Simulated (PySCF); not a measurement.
CH3F, triplet, at the geometry of the source list (a higher spin typed on purpose: for a closed-shell molecule this is an excited state) (in this run its highest filled SCF level lies above zero, so its values depend strongly on the basis, on diffuse functions most of all). Base run: PySCF with CCSD(T)/STO-3G.

Input for PySCF:
```python
from pyscf import gto, scf, cc

mol = gto.M(
    atom='''
C    -0.068600    0.010300    0.007200
F     1.272400   -0.191100   -0.132900
H    -0.326100   -0.144400    1.055800
H    -0.290900    1.033000   -0.300300
H    -0.586800   -0.707800   -0.629800
''',
    basis='sto-3g',
    charge=0,
    spin=2,
    verbose=4,
)

mf = scf.UHF(mol)
mf.kernel()

mycc = cc.CCSD(mf)
mycc.kernel()
et = mycc.ccsd_t()
print('E(CCSD(T)) = %.10f' % (mycc.e_tot + et))
mf.analyze()
```

Variants of this job, named by their change:

| change | ΔE vs base (mEh) | MP2 correlation (Eh) | CC correlation without the perturbative part (Eh) | basis functions |
|---|---|---|---|---|
| base | 0.000 | -0.04480 | -0.06676 | 13 |
| frozen = 2 | 0.367 | -0.04440 | -0.06640 | 13 |
| cc.iterative_damping = 0.8 | 0.000 | -0.04480 | -0.06676 | 13 |
| cart = on | 0.000 | -0.04480 | -0.06676 | 13 |
| frozen = 3 | 1.819 | -0.04337 | -0.06497 | 13 |
| cc.direct = True | 0.000 | -0.04480 | -0.06676 | 13 |
| method = mp2 | 22.311 | -0.04480 | - | 13 |
| density fitting = JK and correlation | -0.157 | -0.04477 | -0.06674 | 13 |
| cc.diis_space = 10 | 0.000 | -0.04480 | -0.06676 | 13 |
| method = ccsd | 0.347 | -0.04480 | -0.06676 | 13 |

Open shells are given as the SCF converged; they aren't shown to be the lowest states, and a large step between rows can be another state.
